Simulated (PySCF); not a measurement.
Series: Y=E=Y. Gas-phase values, no solvent. Strings in code marks are SMILES.

The brightest of the four lowest singlets (TDA) from two functionals at the same geometries (B3LYP-D3(BJ)/def2-TZVP), both in PySCF: PBE-D3(BJ)/def2-TZVP and B3LYP-D3(BJ)/def2-TZVP. B3LYP has the VWN-RPA correlation part, as in Gaussian. Excitations are Tamm–Dancoff values on a coarser integration grid. The basis has no diffuse functions, so Rydberg states are missing or too high.

```tsv
species	B3LYP-D3(BJ)/def2-TZVP (eV)
`O=[Si]=O`	5.64
`[O]=[Ge]=[O]`	5.52
`C=C=O`	7.94
`O=S=O`	6.73
```

Q: What does PBE-D3(BJ)/def2-TZVP give for each?

A: 
- `O=[Si]=O`: 5.36
- `[O]=[Ge]=[O]`: 5.32
- `C=C=O`: 7.80
- `O=S=O`: 6.80
Over these rows, drawn at random from the members with no instability flagged (it was tested for open shells, ions and some series alone), PBE minus B3LYP-D3(BJ): mean -0.14 eV, from -0.27 eV to +0.06 eV.
